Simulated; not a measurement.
I need a single point in a Gaussian basis of C2H5F2NO, SMILES COC(N)(F)F. Use the program, Python API. Use: MP2, def2-SVP basis, multiplicity 1.

Script `run_energy.py`:
```python
'''Single point of C2H5F2NO.'''

from dataclasses import dataclass
import sys

import dft
import numpy as np
import pandas as pd
from rdkit import Chem
from rdkit.Chem import AllChem


@dataclass(frozen=True)
class Settings:
    basis_set: str = 'def2-SVP'
    method: str = 'mp2'


opts = Settings()


def main() -> None:
    # a force-field geometry from the SMILES
    rd = Chem.AddHs(Chem.MolFromSmiles('COC(N)(F)F'))
    AllChem.EmbedMolecule(rd, randomSeed=121)
    AllChem.UFFOptimizeMolecule(rd)
    mol = dft.Crystal.molecule()
    for atom, xyz in zip(rd.GetAtoms(), rd.GetConformer().GetPositions()):
        mol = mol.atom(atom.GetSymbol(), xyz.round(5).tolist())

    model = (
        mol.calculation()
        .basis(gaussian=opts.basis_set)
        .correlation(opts.method)
        .scf(lower_state_search='standard')
        .forces()
    )
    try:
        r = model.run(threads=1).report
    except dft.DftError as error:
        sys.exit(f'{type(error).__name__}: {error}')

    for key in ('converged', 'free_energy_ev', 'reference_energy_ev', 'n_frozen', 'n_occupied', 'n_virtual'):
        print(f'{key:22s} {r[key]}')

    parts = r['correlation']
    for name in ('random_phase', 'coupled_cluster', 'perturbative'):
        if name in parts:
            print(f'{name:16s} {parts[name]["energy"]["hartree"]:12.7f} Ha')
    if 'second_order' in parts:
        pair = parts['second_order']
        print(f'MP2 same spin {pair["same_spin"]["hartree"]:.7f} Ha, opposite spin {pair["opposite_spin"]["hartree"]:.7f} Ha')

    field = r['mean_field']
    print('<S^2> =', round(abs(field['state']['spin_squared']), 4), ' all-electron relativity setting:', field['relativity'])
    print('passes:', field['passes'])
    if 'symmetry' in field:
        print('occupied orbitals by irrep:', field['symmetry']['occupied'])

    symbols = [site.symbol for site in mol.cartesian_sites]
    forces = np.array(r['forces_ev_ang'])
    print('largest force', round(float(np.linalg.norm(forces, axis=1).max()), 4), 'eV/A, rms', round(float(np.sqrt((forces ** 2).mean())), 4))

    charges = r['charge_distribution']
    table = pd.DataFrame({'atom': symbols, 'mulliken': charges['mulliken_charges_e'], 'lowdin': charges['lowdin_charges_e']})
    print(table.round(3).to_string())
    print('dipole (e A):', np.round(charges['dipole_moment_e_ang'], 4) + 0.0)


if __name__ == '__main__':
    main()
```

`python run_energy.py` gives:
```text
converged              True
free_energy_ev         -11088.968596438128
reference_energy_ev    -11061.738770039814
n_frozen               6
n_occupied             [19, 19]
n_virtual              [84, 84]
MP2 same spin -0.2609151 Ha, opposite spin -0.7397626 Ha
<S^2> = 0.0  all-electron relativity setting: none
passes: {'evaluations': 13, 'products': 38}
occupied orbitals by irrep: [{'A': 25}, {'A': 25}]
largest force 2.498 eV/A, rms 0.7705
   atom  mulliken  lowdin
0     C     0.134   0.084
1     O    -0.423   0.003
2     C     0.659  -0.215
3     N    -0.309   0.050
4     F    -0.248   0.030
5     F    -0.256   0.041
6     H     0.053  -0.008
7     H     0.048  -0.019
8     H     0.048  -0.019
9     H     0.151   0.029
10    H     0.145   0.024
dipole (e A): [-0.0081  0.3775 -0.135 ]
```

Caveats:
- These settings explore the input space; basis and method may be short of convergence.
- The geometry is a force-field or estimated start, not a minimum of this method, and the basis set is short of its limit.
- The Löwdin charges here are taken after orthogonalising the functions within each atom; they differ from plain Löwdin charges, and their signs can be unphysical.
- S² is that of the Hartree-Fock reference.
- Timing: 2.3 s on 1 thread of AMD EPYC 9R45 96-Core Processor (Zen 5), on a shared host, peak memory 0.42 GiB.

(A comment or docstring line of the script was reworded after the run, the code is as it ran.)
